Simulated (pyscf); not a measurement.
# Four-centre exchange: `[OH][SiH]([OH])[OH]` + `[OH2]` → `[OH][Si]([OH])([OH])[OH]` + `[H][H]`

Gas phase, singlet surface, charge 0. Bonds broken: Si2–H6, O9–H10. Bonds formed: Si2–O9, H6–H10. Single points on ωB97X-D3(BJ)/def2-SVP structures (PySCF, gas phase).

Transition state (Å):

```xyz
11

O     -0.3534    -1.3588     0.0312
Si    -0.7016     0.0969    -0.6678
O     -0.1412     0.4895    -2.1873
O     -2.3311     0.0024    -1.0184
H      0.5365    -1.4129     0.3941
H      0.8885     0.7904    -0.0260
H      0.8104     0.6293    -2.2261
H     -2.5030    -0.3012    -1.9154
O     -1.0212     1.4102     0.5785
H      0.0810     1.4878     0.4696
H     -1.6386     2.1147     0.3243
```

One imaginary mode, 1151i cm⁻¹; descent along it reached the two sides named, in the forms told below.

```tsv
bond	change	reactant side (Å)	saddle	product side
Si2–H6	breaks	1.476	1.850	4.2
O9–H10	breaks	0.966	1.110	2.485
Si2–O9	forms	3.4	1.839	1.655
H6–H10	forms	4.4	1.176	0.762
```

Electronic energies relative to the separated reactants (kcal/mol):

```tsv
level	barrier	reaction energy	reverse barrier
ωB97X-D3(BJ)/def2-TZVP	30.2	-24.9	55.1
PBE/def2-TZVP	25.9	-22.7	48.7
r²SCAN/def2-TZVP	26.3	-26.4	52.7
B3LYP-D3(BJ)/def2-TZVP	30.7	-24.6	55.4
PBE0-D3(BJ)/def2-TZVP	27.6	-23.6	51.2
M06-2X/def2-TZVP	30.0	-28.0	57.9
ωB97M-D3(BJ)/def2-TZVP	29.4	-24.7	54.1
HF/def2-TZVP	48.6	-23.9	72.5
```

With ωB97M-D3(BJ)/def2-TZVP energies and thermal terms (ideal gas, 1 atm, RRHO with modes under 100 cm⁻¹ raised to 100, one conformer, R ln 2 added for the chiral conformer of the reactant silanetriol but not for the saddle, though it is chiral too, which raises ΔG‡ and ΔG by RT ln 2), in kcal/mol:

```
T (K)   ΔH‡   ΔG‡     ΔH     ΔG
-----  ----  ----  -----  -----
298    27.8  40.1  -27.6  -24.2
600    27.8  52.6  -26.5  -21.2
900    28.4  64.8  -25.5  -18.8
1200   29.2  76.9  -24.8  -16.7
```

On the reactant side the descent ends in a bound adduct (not fully relaxed), 9.2 kcal/mol under the separated species and 39.4 kcal/mol under the saddle at ωB97X-D3(BJ)/def2-TZVP. This is the saddle that the search found; another between the same sides may lie lower.
